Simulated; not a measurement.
Pulling on the Si1–O2 bond in SiO (multiplicity 1 held). Energies count from the point at 1.513 Å.


R- and RO- levels are restricted; in cc, def2 and unpolarised 6-31G sets they are followed outwards from rest. Unrestricted levels (U-) break spin symmetry where that is lower. Curves can end on different states.

Frozen-core correlation.

Programs: an electronic-structure code. Each number belongs to the level named beside it.

Task: One of these levels gives 232.99 kcal/mol for the energy at R = 6.053 Å. Which?
A) U-MP2/6-31G
B) R-HF/6-31G
C) U-CCSD/6-31G
D) R-SCS-MP2/6-31G

Result: D, R-SCS-MP2/6-31G. The others give 173.08 (R-HF/6-31G), 143.37 (U-MP2/6-31G), 127.27 (U-CCSD/6-31G)

Doubts at one or more of the structures used: a restricted determinant that unrestricted orbitals would lower (R-HF/6-31G, R-SCS-MP2/6-31G); a spin-contaminated determinant (U-MP2/6-31G, U-CCSD/6-31G).
